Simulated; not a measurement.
CO: the interaction energy of a dimer with the counterpoise correction, run with the program's Python interface.

`dimer_co.py`
```python
"""Binding of a CO dimer at a trial geometry."""

import dft as az

BASIS_SET = "def2-SVPD"
FUNCTIONAL = "pbe"

FIRST = [
    ("C", (0.4816, -0.1556, 0.2481)),
    ("O", (-0.4816, 0.1556, -0.2481)),
]
SECOND = [
    ("C", (-4.5857, 0.7053, -0.0032)),
    ("O", (-3.4758, 0.553, 0.1223)),
]

def energy(atoms, ghosts=()):
    molecule = az.Crystal.molecule()
    for symbol, xyz in atoms:
        molecule = molecule.atom(symbol, xyz)
    calc = (
        molecule.calculation()
        .basis(gaussian=BASIS_SET)
        .functional(FUNCTIONAL)
    )
    deck = calc.input()
    if ghosts:
        deck = deck.set(az.key.basis.gaussian.ghost_atoms, [{"symbol": s, "position_ang": list(xyz)} for s, xyz in ghosts])
    return az.Session.from_dict(deck).plan().execute().report["free_energy_ev"]


def main() -> None:
    # ghost atoms carry the functions of the partner
    both = energy(FIRST + SECOND)
    alone = energy(FIRST) + energy(SECOND)
    ghosted = energy(FIRST, SECOND) + energy(SECOND, FIRST)
    print(f"dimer {both:.6f} eV")
    print(f"interaction, uncorrected   {23.060548 * (both - alone):8.3f} kcal/mol")
    print(f"interaction, counterpoise  {23.060548 * (both - ghosted):8.3f} kcal/mol")
    print(f"basis-set superposition    {23.060548 * (alone - ghosted):8.3f} kcal/mol")


if __name__ == "__main__":
    main()
```

How large is the interaction at this pose, and how much of it is basis-set superposition?

Uncorrected it is -0.274 kcal/mol, with the counterpoise correction 0.145 kcal/mol; the difference, 0.42 kcal/mol, is the superposition error. The sign changes with the correction, so this basis doesn't settle it.

What the script printed:

Running `python dimer_co.py` prints:
```text
dimer -6155.578557 eV
interaction, uncorrected     -0.274 kcal/mol
interaction, counterpoise     0.145 kcal/mol
basis-set superposition       0.419 kcal/mol
```

Notes:
- Total energies depend on the basis set; only differences at equal settings carry meaning.
- The dimer is a generated trial pose of unrelaxed monomers, not a minimum, so the figure is no binding energy, and the basis set is small.
- This level lacks the dispersion part of the attraction (electrostatics and induction are there), which can decide the sign where the interaction is weak.
- Hardware and time: 2.4 s on 1 thread of Intel(R) Xeon(R) Processor @ 2.30GHz, with other jobs on the host, peak memory 0.19 GiB.
